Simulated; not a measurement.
hcp Ti, treated with HSE06 (plane waves, PAW).

An unreconstructed slab of the (0001) face, kept at its r²SCAN geometry (not relaxed again under HSE06, which leaves forces of up to 0.19 eV/Å), has 6 atoms, two equal faces of 7.464 Å² each and an energy of -14991.6785 eV. A bulk cell of 2 atoms with the same orientation and in-plane k mesh has -4997.9566 eV. Energies are extrapolated to zero smearing.

Numerical settings: plane-wave cutoff 500 eV, 12×12×1 k mesh (along the axes of the cell as run), Fermi–Dirac smearing 0.1 eV, scalar-relativistic PAW data made under PBE.

Worked out: γ = (E_slab − N E_bulk per atom)/2A = [-14991.6785 − 6 × (-4997.9566/2)]/(2 × 7.464) = 0.1468 eV/Å². With 16.022 J/m² per eV/Å² this is 2.35 J/m², or 1.10 eV per surface cell and face.

Note: exact exchange on metals is sensitive to the k mesh and can open a false gap; the run warned that its exchange threshold was loose for the stress.
